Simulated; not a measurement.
## Relaxing Tl₃S

The calculation used DFT PBE, scalar-relativistic, plane waves, PAW. Cutoff 420 eV, Γ-centred k mesh, Gaussian smearing, no spin polarisation in the final step.

Tl₃S was placed on the anti-AlF3 structure type (R-3c, No. 167), with S in place of Al, Tl in place of F, at a guessed volume.

```
Tl S
1.0
     3.44332    1.98800    5.79472
    -3.44332    1.98800    5.79472
     0.00000   -3.97601    5.79472
Tl S
6 2
Direct
  0.17750 0.32250 0.75000
  0.75000 0.17750 0.32250
  0.32250 0.75000 0.17750
  0.82250 0.67750 0.25000
  0.25000 0.82250 0.67750
  0.67750 0.25000 0.82250
  0.50000 0.50000 0.50000
  0.00000 0.00000 0.00000
```

Cell and atoms relax at zero pressure; the relaxation can't lower the symmetry of the start. After a coarse first stage the cell is made exact in the group found at 0.06 Å.

Formation energies are uncorrected and refer to the elements' standard structures at the same level.

(1) What does it relax into?

(2) What are its volume, energy, density and gap?

Results:

(1) It keeps R-3c (No. 167), but not the shape of the type it started on. Conventional cell: a = 7.262 Å, c = 16.550 Å. Tl has 2 S at 2.97 Å, 4 Tl at 3.49–3.52 Å and 4 Tl at 3.82 Å; S has 6 Tl at 2.97 Å.

```cif
data_structure
_symmetry_space_group_name_H-M 'R-3c:H'
_symmetry_Int_Tables_number 167
_cell_length_a 7.2625
_cell_length_b 7.2625
_cell_length_c 16.5496
_cell_angle_alpha 90.000
_cell_angle_beta 90.000
_cell_angle_gamma 120.000
_cell_volume 755.94
loop_
_atom_site_label
_atom_site_type_symbol
_atom_site_symmetry_multiplicity
_atom_site_Wyckoff_symbol
_atom_site_fract_x
_atom_site_fract_y
_atom_site_fract_z
_atom_site_occupancy
Tl1 Tl 18 e 0.94667 0.33333 0.08333 1
S1 S 6 b 0.33333 0.66667 0.16667 1
```

(2) The volume per atom is 31.50 Å³, the density is 8.50 g/cm³ and the energy over the elements is -0.14 eV/atom. The gap on the 6×6×6 mesh is 0 eV (a metal).

The final run used a 6×6×6 mesh on its 8-atom cell and 0.10 eV smearing. For metals, differences of a few meV/atom aren't resolved. Spin–orbit coupling is left out. A structure relaxed within its symmetry needn't be a true minimum.

Cost: 3 runs of about 2.3 core-minutes in all, on Arm Neoverse V2 (shared hosts).